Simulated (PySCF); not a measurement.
Gas-phase reaction: AlH2Cl + 2 ClO = AlCl3.H2O + O

Energies from PySCF (xtb for GFN2), thermal terms from the rigid-rotor harmonic-oscillator model, ideal gas at 1 bar. † marks an energy on the PBE0/def2-TZVP geometry and frequencies; other levels use their own. 6-31G* has spherical d functions here. Open shells (unrestricted): ClO (multiplicity 2, electronic degeneracy 4), O (multiplicity 3, electronic degeneracy 9); the rest are closed-shell singlets. GFN2 has no spin-polarisation term. Spin-orbit splitting is ignored; it lowers the true energy and changes the entropy of ClO, O. B3LYP is the form with VWN-RPA correlation. Adducts (AlCl3.H2O) have no counterpoise correction, and HF, PBE, BLYP, B3LYP and PBE0 lack dispersion. AlH2Cl, AlCl3.H2O: computed as isolated molecules; such fragments, hydroxides, amides, oligomers or adducts are transient or little studied in the gas. The harmonic model lacks anharmonicity and excited electronic states, which grow with temperature; levels with a mode under 35 cm⁻¹ are left out. Soft modes under 120 cm⁻¹ make the harmonic entropy rough for AlCl3.H2O.

ΔH° and ΔS° at 298 K: B3LYP/6-31G* -717 kJ, -171 J/K; GFN2-xTB -332 kJ, -141 J/K; M06-2X/def2-TZVP† -796 kJ, -168 J/K.

### Question
With the heat capacities included, give log10 K (1 bar) at 800, 1000, 1200, 1400, 2000 K from B3LYP/6-31G*, GFN2-xTB, M06-2X/def2-TZVP†.

### Answer
| T (K) | B3LYP/6-31G* | GFN2-xTB | M06-2X/def2-TZVP† |
|---|---|---|---|
| 800 | 38.2 | 14.7 | 43.5 |
| 1000 | 28.9 | 10.6 | 33.3 |
| 1200 | 22.8 | 7.8 | 26.4 |
| 1400 | 18.4 | 5.8 | 21.6 |
| 2000 | 10.6 | 2.4 | 12.9 |
